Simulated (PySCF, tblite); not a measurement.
# C2H4S: geometry, vibrations

Aim: compute the geometry, vibrations of C2H4S (`C1CS1`).

Programs: tblite 0.8.0 and PySCF 2.14.0, with routines of our own; each step states its level. All values are computed. Atoms count from 0.

## (1) The system as given

7 atoms, charge 0, multiplicity 1; geometry from: start built from the parent or by distance geometry.

## (2) Optimising the geometry with GFN2-xTB

Job settings and geometry (Å):

```
{"job": {"kind": "relax", "xc": "GFN2-xTB", "basis": "xTB"}, "charge": 0, "multiplicity": 1}
C      0.765800    -0.019200    -0.010100
C     -0.765000     0.004500    -0.030500
S      0.011500     1.174000     1.103000
H      1.180400    -0.920200     0.404400
H      1.269000     0.311500    -0.904200
H     -1.213800     0.377200    -0.951900
H     -1.241100    -0.918100     0.335100
```

The run is started by

```
OMP_NUM_THREADS=1 python redox_run.py task.json out
```

One launch serves the whole session: the jobs run in the order shown.

The log of the run:

```text
step      E/eV     max force
  0    -259.31446    1.541
  1    -259.37346    0.724
  2    -259.41323    0.786
  3    -259.43243    0.500
  4    -259.44757    0.303
  5    -259.45442    0.179
  6    -259.45684    0.115
  7    -259.45778    0.092
  8    -259.45839    0.083
  9    -259.45901    0.071
 10    -259.45936    0.051
 11    -259.45947    0.023
 12    -259.45950    0.020
 13    -259.45953    0.019
 14    -259.45957    0.021
 15    -259.45960    0.015
 16    -259.45961    0.010
 17    -259.45962    0.010
```

Hardware: 1 thread of Arm Neoverse V2, shared host.

Relaxation path:

| step | energy from step 0 (eV) | largest force (eV/Å) |
| --- | --- | --- |
| 0 | 0.0000 | 1.5407 |
| 1 | -0.0590 | 0.7240 |
| 2 | -0.0988 | 0.7858 |
| 3 | -0.1180 | 0.4998 |
| 4 | -0.1331 | 0.3034 |
| 5 | -0.1400 | 0.1786 |
| 6 | -0.1424 | 0.1147 |
| 7 | -0.1433 | 0.0922 |
| 8 | -0.1439 | 0.0826 |
| 9 | -0.1445 | 0.0709 |
| 10 | -0.1449 | 0.0511 |
| 11 | -0.1450 | 0.0228 |
| 12 | -0.1450 | 0.0203 |
| 13 | -0.1451 | 0.0190 |
| 14 | -0.1451 | 0.0215 |
| 15 | -0.1451 | 0.0146 |
| 16 | -0.1452 | 0.0100 |
| 17 | -0.1452 | 0.0097 |

Close pairs (by a distance rule), those that changed most:

| bond | before (Å) | after (Å) | change (Å) |
| --- | --- | --- | --- |
| C0–C1 | 1.531 | 1.480 | -0.051 |
| C1–H6 | 1.101 | 1.082 | -0.019 |
| C1–H5 | 1.091 | 1.082 | -0.009 |
| C0–H3 | 1.075 | 1.082 | +0.007 |
| C1–S2 | 1.804 | 1.799 | -0.005 |
| C0–H4 | 1.078 | 1.082 | +0.004 |
| C0–S2 | 1.798 | 1.799 | +0.002 |

The final coordinates are the input of the step that follows.

## (3) Harmonic vibrations with GFN2-xTB

Job settings and geometry (Å):

```
{"job": {"kind": "ir", "xc": "GFN2-xTB", "basis": "xTB"}, "charge": 0, "multiplicity": 1}
C      0.741261    -0.070370    -0.048125
C     -0.738505    -0.043739    -0.079794
S     -0.001763     1.126011     1.071698
H      1.235509    -0.903549     0.433327
H      1.286723     0.356637    -0.878962
H     -1.233429     0.402287    -0.931799
H     -1.283129    -0.857469     0.379500
```

The log of the run:

```text
mode    cm-1     km/mol
  1     694.4      0.49
  2     726.8      2.44
  3     814.8      0.52
  4     863.6      0.00
  5     924.4      0.20
  6    1022.7      5.07
  7    1036.3     10.56
  8    1129.9      0.00
  9    1184.4     12.39
 10    1408.8      0.01
 11    1442.3      1.10
 12    3052.3      2.16
 13    3059.3      0.06
 14    3060.2     11.77
 15    3077.9     14.14
ZPE 140.550  H(298)-E 151.836  G(298)-E 75.968 kJ/mol  S 254.46 J/(mol K)
```

Which atoms move in the most intense modes:

| cm⁻¹ | km/mol | atoms |
| --- | --- | --- |
| 727 | 2.4 | C1 38 %, C0 38 %, S2 14 % |
| 1023 | 5.1 | H5 24 %, H6 24 %, H3 22 %, H4 22 % |
| 1036 | 10.6 | H4 20 %, H3 20 %, H5 18 %, H6 18 % |
| 1184 | 12.4 | C1 37 %, C0 37 % |
| 1442 | 1.1 | H6 20 %, H5 20 %, H3 20 %, H4 20 % |
| 3052 | 2.2 | H3 33 %, H4 29 %, H5 18 %, H6 16 % |
| 3060 | 11.8 | H5 34 %, H6 28 %, H4 18 %, H3 16 % |
| 3078 | 14.1 | H6 25 %, H5 24 %, H4 21 %, H3 20 % |

## (4) Geometry optimisation at PBE0-D3(BJ)/def2-SVP

Settings changed since step 3:

```diff
@@ -1,2 +1,2 @@
-{"job": {"kind": "ir", "xc": "GFN2-xTB", "basis": "xTB"}, "charge": 0, "multiplicity": 1}
+{"job": {"xc": "PBE0", "basis": "def2-SVP", "d3": "d3bj", "grid": 1, "kind": "geom"}, "charge": 0, "multiplicity": 1}
 C      0.741261    -0.070370    -0.048125
```

The log of the run:

```text
step   0  E = -476.36889945  max force = 0.008351
step   1  E = -476.36952475  max force = 0.001630
step   2  E = -476.36952921  max force = 0.000062
optimisation converged
```

Run time: 3.1 s. Hardware: 1 thread of Arm Neoverse V2, shared host.

The steps of the relaxation:

| step | energy from step 0 (eV) | largest force component (eV/Å) |
| --- | --- | --- |
| 0 | 0.0000 | 0.4294 |
| 1 | -0.0170 | 0.0838 |
| 2 | -0.0171 | 0.0032 |

Distances of close pairs at the start and the end, largest changes first:

| bond | before (Å) | after (Å) | change (Å) |
| --- | --- | --- | --- |
| C1–H6 | 1.082 | 1.095 | +0.014 |
| C1–H5 | 1.082 | 1.095 | +0.014 |
| C0–H4 | 1.082 | 1.095 | +0.013 |
| C0–H3 | 1.082 | 1.095 | +0.013 |
| C1–S2 | 1.799 | 1.808 | +0.009 |
| C0–S2 | 1.799 | 1.808 | +0.009 |
| C0–C1 | 1.480 | 1.480 | -0.001 |

The end geometry stands in the next job.

| at the end point | value |
| --- | --- |
| point group (found at 0.08 Å tolerance) | C2v |
| rotational constants (GHz, main isotopes) | 22.031, 10.888, 8.083 |
| dipole moment (D) | 1.87 |

## (5) Harmonic vibrations (C₂H₄S): PBE0-D3(BJ)/def2-SVP

Job settings and geometry (Å):

```
{"job": {"xc": "PBE0", "basis": "def2-SVP", "d3": "d3bj", "grid": 2, "kind": "hessian"}, "charge": 0, "multiplicity": 1}
C      0.740558    -0.063181    -0.040767
C     -0.738418    -0.037012    -0.073986
S     -0.003609     1.138132     1.087152
H      1.234260    -0.917590     0.434068
H      1.286460     0.358871    -0.891123
H     -1.230508     0.403342    -0.947582
H     -1.282759    -0.873001     0.377734
```

The log of the run:

```text
coarse grid: 6280 points
cycle   1  E = -476.3136626779  dE =  2.607e-01  |g| = 1.494e-01  |ddm| = 2.718e+00
cycle   2  E = -476.3179584199  dE = -4.296e-03  |g| = 1.152e-01  |ddm| = 4.925e-01
cycle   3  E = -476.3221082347  dE = -4.150e-03  |g| = 2.831e-02  |ddm| = 2.314e-01
cycle   4  E = -476.3222684095  dE = -1.602e-04  |g| = 1.578e-02  |ddm| = 4.340e-02
cycle   5  E = -476.3223342723  dE = -6.586e-05  |g| = 2.303e-03  |ddm| = 1.616e-02
cycle   6  E = -476.3223357365  dE = -1.464e-06  |g| = 2.616e-04  |ddm| = 3.655e-03
final grid: 55656 points
cycle   7  E = -476.3695375481  dE = -5.046e-06  |g| = 7.455e-03  |ddm| = 1.843e-02
cycle   8  E = -476.3695159539  dE =  2.159e-05  |g| = 1.141e-02  |ddm| = 1.875e-02
cycle   9  E = -476.3695524770  dE = -3.652e-05  |g| = 3.994e-04  |ddm| = 1.240e-02
cycle  10  E = -476.3695525306  dE = -5.365e-08  |g| = 3.620e-05  |ddm| = 6.718e-04
cycle  11  E = -476.3695525309  dE = -2.767e-10  |g| = 1.544e-05  |ddm| = 5.330e-05
cycle  12  E = -476.3695525310  dE = -7.196e-11  |g| = 2.764e-06  |ddm| = 2.650e-05
converged SCF energy = -476.3695525310

mode    cm-1
  1     686.1
  2     720.4
  3     832.5
  4     890.8
  5     955.1
  6    1038.0
  7    1065.1
  8    1175.0
  9    1175.5
 10    1441.7
 11    1478.4
 12    3135.9
 13    3138.1
 14    3231.5
 15    3241.1
ZPE 144.780  H(298)-E 156.012  G(298)-E 80.174 kJ/mol  S 254.36 J/(mol K)
```

It took 27 s on 1 thread of Arm Neoverse V2, shared host; peak memory 0.94 GiB.

Zero-point energy 144.78 kJ/mol (xTB gave 140.55).

## (6) Results

| quantity | value |
| --- | --- |
| strongest single infrared mode (GFN2-xTB) | 3078 cm⁻¹, 14 km/mol |
| zero-point energy (GFN2-xTB) | 33.6 kcal/mol |
| point group | C2v |
| rotational constants (main isotopes) | 22.03, 10.89, 8.08 GHz |

In words: No mode is imaginary among the 15: a minimum at this level. The strongest single mode, at 3078 cm⁻¹, has its largest shares on H6, H5, H4 and H3 (the list is cut at 4 atoms). GFN2-xTB is a fitted tight-binding method: band positions and strengths are rough. Its intensities can rank the bands wrongly. Relaxing lowered the energy by 0.017 eV in 2 steps; the close pair that moved most is C1–H6, from 1.082 to 1.095 Å (PBE0/def2-SVP).
